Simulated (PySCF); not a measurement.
Order these species by their calculated properties.

All species are isolated and taken at one optimised geometry, non-relativistic unless stated; the electronic structure was computed with PySCF and density fitting.

Dipoles, sizes and rotational constants follow the conformer. The torsions of the flexible species, by atom-mapped SMILES:
- `[CH3:1][C:2]1=[C:3]([F:4])[P@@H+:5]1[CH2:6][CH2:7][C:8]#[N:9]`: C3–P5–C6–C7 -141°, P5–C6–C7–C8 48°
- `[CH3:1][CH2:2][S:3][S:4][CH3:5]`: C1–C2–S3–S4 -66°, C2–S3–S4–C5 -90°
- `[CH3:1][SiH2:2][SiH2:3]/[C:4](=[CH:5]/[F:6])[SiH2:7][CH:8]([F:9])[F:10]`: C1–Si2–Si3–C4 144°, Si2–Si3–C4–C5 -101°, Si3–C4–Si7–C8 -37°, C4–Si7–C8–F9 60°
- `[CH3:1][CH2:2][Si@H:3]([Cl:4])/[C:5]([F:6])=[CH:7]/[SiH3:8]`: C1–C2–Si3–Cl4 -58°, C2–Si3–C5–F6 -168°
- `[CH3:1][S:2][Si@@H:3]1[CH:4]=[CH:5][SiH2:6][C:7]([F:8])=[CH:9]1`: C1–S2–Si3–C4 64°

The conformers of `CCC[Si](O)(O)CC`, `C1CC1N1[SiH2]N[SiH2]N[SiH2]1` and `CC[Si@@H]1O[SiH2]O[Si@@H](N)O1` aren't listed.

Question: Rank by HOMO energy, highest first (PBE0/pcSseg-1 at GFN2-xTB geometries).
A. `CC[Si@H](Cl)/C(F)=C/[SiH3]`
B. `CCSSC`
C. `[SiH2]1N[SiH2]N[SiH2]N1C1CC1`
D. `C1(=C\F)/[C@@H](C#C)CC1=C`
E. `[SiH2](/C(=C\F)[SiH2][SiH2]C)C(F)F`
F. `N#CC=O`
G. `CC1=C(F)[P@@H+]1CCC#N`
H. `CCC[Si](O)(O)CC`

Answer: C (-6.35 eV), D (-6.70 eV), B (-6.84 eV), H (-7.41 eV), E (-7.62 eV), A (-7.88 eV), F (-9.19 eV), G (-13.24 eV).

Question: Rank by dipole moment, highest first (PBE0/pcSseg-1 at GFN2-xTB geometries).
A. `CC[Si@H](Cl)/C(F)=C/[SiH3]`
B. `CCSSC`
C. `C#C[C@H]1CC(=C)/C1=C\F`
D. `C[SiH2][SiH2]/C(=C/F)[SiH2]C(F)F`

Answer: A (2.69 D), B (2.18 D), C (1.30 D), D (0.64 D).

Question: By how much do the two ends of that ranking differ?

Answer: By 2.05 D, between `CC[Si@H](Cl)/C(F)=C/[SiH3]` and `C[SiH2][SiH2]/C(=C/F)[SiH2]C(F)F`.

Question: Rank by HOMO–LUMO gap, lowest first (PBE0/pcSseg-1 at GFN2-xTB geometries).
A. `CC1=C(F)[P@@H+]1CCC#N`
B. `C#C[C@H]1CC(=C)/C1=C\F`
C. `N#CC=O`
D. `CS[Si@@H]1C=C[SiH2]C(F)=C1`
E. `C1CC1N1[SiH2]N[SiH2]N[SiH2]1`
F. `CCSSC`
G. `CC[Si@@H]1O[SiH2]O[Si@@H](N)O1`

Answer: D (5.41 eV), B (5.55 eV), C (6.10 eV), F (6.78 eV), E (6.93 eV), A (7.17 eV), G (8.70 eV).

Question: Rank by smallest rotational constant, highest first (GFN2-xTB).
A. `CS[Si@@H]1C=C[SiH2]C(F)=C1`
B. `C(C=O)#N`
C. `C#C[C@H]1CC(=C)/C1=C\F`
D. `CC1=C(F)[P@@H+]1CCC#N`

Answer: B (4.707 GHz), C (0.912 GHz), D (0.738 GHz), A (0.638 GHz).

Timing: 10 timed runs behind this (PBE0/pcSseg-1 NMR shielding; inputs of 5 to 22 atoms) took 3.1 s to 1.7 min of wall time each (median 54 s), on one thread of various Arm Neoverse and Intel Xeon processors (where recorded). Some hosts were shared with other jobs, which can slow a run.
